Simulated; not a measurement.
Program: an electronic-structure code.

The input (input.yaml):

```yaml
crystal:
  periodic: [false, false, false]
  atoms:
    - { symbol: C, position_ang: [-0.531216, -1.529786, 0.152005] }
    - { symbol: C, position_ang: [0.02475, -0.166385, 0.086421] }
    - { symbol: "N", position_ang: [1.16274, 0.3482, 0.400559] }
    - { symbol: C, position_ang: [0.604138, 1.551746, -0.187822] }
    - { symbol: F, position_ang: [0.470077, 2.602562, 0.625874] }
    - { symbol: O, position_ang: [-0.671721, 0.892406, -0.434903] }
    - { symbol: H, position_ang: [0.190773, -2.198507, 0.623411] }
    - { symbol: H, position_ang: [-0.761577, -1.889003, -0.85705] }
    - { symbol: H, position_ang: [-1.464325, -1.526712, 0.725256] }
    - { symbol: H, position_ang: [1.059461, 1.864378, -1.130949] }
magnetization:
  spin_polarized: true
basis:
  gaussian: { orbitals: "6-31G*" }
hamiltonian:
  xc: pbe0
neb:
  order_check: false
  images: 7
  f_tol: 0.05
  max_iterations: 8
  initial_path: linear
  final_atoms:
    - { symbol: C, position_ang: [-0.531216, -1.529786, 0.152005] }
    - { symbol: C, position_ang: [0.02475, -0.166385, 0.086421] }
    - { symbol: "N", position_ang: [1.16274, 0.3482, 0.400559] }
    - { symbol: C, position_ang: [0.604138, 1.551746, -0.187822] }
    - { symbol: F, position_ang: [0.470077, 2.602562, 0.625874] }
    - { symbol: O, position_ang: [-0.671721, 0.892406, -0.434903] }
    - { symbol: H, position_ang: [0.190773, -2.198507, 0.623411] }
    - { symbol: H, position_ang: [-0.761577, -1.889003, -0.85705] }
    - { symbol: H, position_ang: [-1.464325, -1.526712, 0.725256] }
    - { symbol: H, position_ang: [1.059461, 1.864378, -1.130949] }
```

Launched with:

```bash
$ dft run input.yaml --threads 2 --pin off --max-ram 3072MiB --backend cpu --events-out ev --progress --plain --runs-dir out
```

What happens when this is run?

The program refused the input.

```
Error: invalid value for `neb.final_atoms`: is identical to crystal.atoms — the two endpoints must differ for a path to exist
```

Time and hardware: the PBE0/6-31G* path search behind this (10 atoms in its input) lasted 0.03 s of wall time on 2 threads of Intel Xeon Platinum 8223CL (Skylake/Cascade Lake). The host was shared with other jobs. The program was a development build.
